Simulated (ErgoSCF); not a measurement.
**BPH4 (SMILES BP) at 6 levels**

Aim: a comparison of 6 runs (HF/STO-3G, HF/3-21G, HF/def2-SVP, B3LYP/6-31G*, CAM-B3LYP/pcseg-1, PBE0/def2-SVP) of BPH4. 

Program for the calculation: ErgoSCF 3.8.

1 further run of the same task is left out (set aside as unsound or not needed).

## (1) The molecule

The species is BPH4 (6 atoms), meant as a singlet with charge 0. SMILES: `BP`. Geometry: relaxed at GFN2-xTB.

Bond lengths: B1–P2 1.841 Å, B1–H3 1.169 Å, B1–H4 1.169 Å, P2–H5 1.378 Å, P2–H6 1.378 Å. Angles: B1–P2–H5 103.7°, B1–P2–H6 103.7°, P2–B1–H3 119.5°, P2–B1–H4 119.5°, H5–P2–H6 96.8°, H3–B1–H4 120.3°.

## (2) A single-point energy at HF/STO-3G (run 1)

Contents of molecule.xyz:

```xyz
6

B      0.002660    -0.867960     0.118880
P      0.378740     0.928770     0.259630
H     -0.777460    -1.351190     0.842930
H      0.659230    -1.540870    -0.575930
H      0.599110     1.319050    -1.043720
H     -0.862270     1.512200     0.398210
```

Contents of job.ego:

```
set_nthreads(1)
molecule "molecule.xyz"
scf.use_diagonalization = 1
basis = "STO-3G"
scf.output_mulliken_pop = 1
tmpdir = "."
charge = 0
scf.max_number_of_iterations = 120
run "HF"
```

The basis set STO-3G is read from a file made from the Basis Set Exchange's data (not shown).

Started as:

```console
ergo job.ego
```

The program printed:

```text
[...]
INSC SCF_general constructor, number of basis functions: 18
[...]
INSC Energy   1 =       -296.97328782468
[...]
INDE E_LUMO =          0.24360531071
[...]
INSC Energy  13 =       -363.58731390695  ( diff     -0.000000000008697 )
[...]
RESC CONVERGED after  13 iterations.
RESC FINAL ENERGY:       -363.58731390695
[...]
INSC SCF: dipole_moment_x [atomic units] =      -0.17167852
INSC SCF: dipole_moment_y [atomic units] =       0.11472205
INSC SCF: dipole_moment_z [atomic units] =      -0.18919969
[...]
```

It took 0.88 s on 1 thread of Arm Neoverse V2, shared host; peak memory 0.26 GiB.

## (3) A single-point energy at HF/3-21G (run 2)

Contents of input.xyz:

```xyz
6

B      0.002660    -0.867960     0.118880
P      0.378740     0.928770     0.259630
H     -0.777460    -1.351190     0.842930
H      0.659230    -1.540870    -0.575930
H      0.599110     1.319050    -1.043720
H     -0.862270     1.512200     0.398210
```

Contents of ergo.in:

```
# BH4P
set_nthreads("env")
molecule "input.xyz"
basis = "3-21G"
tmpdir = "."
scf.output_mulliken_pop = 1
scf.max_number_of_iterations = 120
scf.use_diagonalization = 1
run "HF"
```

The basis set 3-21G is read from a file made from the Basis Set Exchange's data (not shown).

Started as:

```console
ergo ergo.in
```

The program printed:

```text
[...]
INSC SCF_general constructor, number of basis functions: 30
[...]
INSC Energy   1 =       -213.11200940346
[...]
INDE E_LUMO =          0.07366957560
[...]
INSC Energy  17 =       -365.81632721525  ( diff     -0.000000000006310 )
[...]
RESC CONVERGED after  17 iterations.
RESC FINAL ENERGY:       -365.81632721525
[...]
INSC SCF: dipole_moment_x [atomic units] =      -0.31953741
INSC SCF: dipole_moment_y [atomic units] =      -0.04494846
INSC SCF: dipole_moment_z [atomic units] =      -0.31762314
[...]
```

Run time: 1.2 s. Hardware: 1 thread of Arm Neoverse V2, shared host; peak memory 0.26 GiB.

Runs 3 to 5 aren't shown in full; the table further down has their settings and results.

## (4) A single-point energy at PBE0/def2-SVP (run 6)

Contents of job.ego:

```
set_nthreads(1)
molecule_inline
B      0.00502667    -1.64020669     0.22465064
P      0.71571487     1.75512093     0.49062959
H     -1.46918647    -2.55337904     1.59290684
H      1.24576415    -2.91182229    -1.08834997
H      1.13215382     2.49264324    -1.97234495
H     -1.62945415     2.85764385     0.75250784
EOF
basis = "def2-SVP"
XC.radint = 1e-11
spin_polarization = 0
XC.sparse_mode = 0
scf.output_mulliken_pop = 1
scf.max_number_of_iterations = 120
XC.angint = 41
tmpdir = "."
scf.use_diagonalization = 1
run "PBE0"
```

The basis set def2-SVP is read from a file made from the Basis Set Exchange's data (not shown).

Started as:

```console
ergo job.ego
```

The program printed:

```text
[...]
INDF Weighted mixed functional:
[...]
INSC Energy   1 =       -144.35157566815
[...]
INDE E_LUMO =         -0.06187689270
[...]
INSC Energy  24 =       -368.27195349279  ( diff     -0.000000000000455 )
[...]
RESC CONVERGED after  24 iterations.
RESC FINAL ENERGY:       -368.27195349279
[...]
INSC SCF: dipole_moment_x [atomic units] =      -0.19380372
INSC SCF: dipole_moment_y [atomic units] =       0.17374854
INSC SCF: dipole_moment_z [atomic units] =      -0.21949811
[...]
```

Run time: 12 s. Hardware: 1 thread of Arm Neoverse V2, shared host; peak memory 0.26 GiB.

## (5) The series

```
run                               level  integration grid  radint  energy (Eh)  dipole moment (D)  wall time
  1                           HF/STO-3G                 –       –  -363.587314               0.71     0.88 s
  2                            HF/3-21G                 –       –  -365.816327               1.15      1.2 s
  3                         HF/def2-SVP                 –       –  -367.595201               0.86      6.3 s
  4  B3LYP/6-31G* (spherical functions)             Turbo   1e-11  -368.576412               0.85      6.3 s
  5                   CAM-B3LYP/pcseg-1             Turbo   1e-11  -368.537515               0.87       14 s
  6                       PBE0/def2-SVP             Turbo   1e-11  -368.271953               0.87       12 s
```

## (6) What came out

| quantity | value |
| --- | --- |
| run 6: total energy | -368.27195 Eh |
| run 6: dipole moment | 0.87 D |

What this shows: The dipole moment (its size) runs from 0.71 D (HF/STO-3G) to 1.15 D (HF/3-21G). Totals of different functionals can't be ranked against each other. In run 1 the basis is minimal, so the values are rough. All runs together took 41 s, the longest 14 s.
